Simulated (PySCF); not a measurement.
CH3O, charge -1, singlet, geometry from GFN2-xTB (a state made from the parent by changing its charge) (in this run its highest filled SCF level lies above zero, so its values depend strongly on the basis, on diffuse functions most of all). Base run: TPSS/3-21G run with PySCF.

Geometry (Å):
```xyz
5

C     -0.5139     0.0763     0.0222
O      0.7645    -0.1135    -0.0331
H     -1.0002    -0.0749     1.0609
H     -0.8786     1.1335    -0.2737
H     -1.1537    -0.6085    -0.6560
```
Charge -1, spin multiplicity 1.
All else is at PySCF's defaults.
Base energy -114.42487 Eh.

Variants of this job, named by their change:

| change | ΔE vs base (kcal/mol) | <S^2> | SCF cycles | outcome |
|---|---|---|---|---|
| base | 0.000 | 0.000 | 9 | converged |
| charge = -1; multiplicity = 5; reference = restricted open-shell | 328.0 | 6.000 | 20 | converged |
| charge = -2; multiplicity = 2; reference = restricted open-shell | 289.3 | 0.750 | 10 | converged |
| charge = 0; multiplicity = 4 | 191.2 | 3.759 | 10 | converged |
| charge = -1; multiplicity = 5 | 325.9 | 6.006 | 16 | converged |
| charge = 0; multiplicity = 2; reference = restricted open-shell | - | - | 50 | not converged |
| charge = 0; multiplicity = 2 | 4.72 | 0.753 | 10 | converged |
| charge = 1; multiplicity = 1 | - | - | 50 | not converged |
| charge = -1; multiplicity = 3 | 133.7 | 2.005 | 15 | converged |
| reference = unrestricted | 0.000 | 0.000 | 9 | converged |
| charge = -2; multiplicity = 2 | 288.6 | 0.755 | 9 | converged |

Open shells are given as the SCF converged; they aren't shown to be the lowest states, and a large step between rows can be another state.

All states are at the same geometry, so the differences are vertical. Another spin state of an ion may lie lower. Anions depend strongly on diffuse functions, and one that lies above the neutral species isn't bound at this level. A row whose <S^2> is well above S(S+1) is a mixture of spin states.
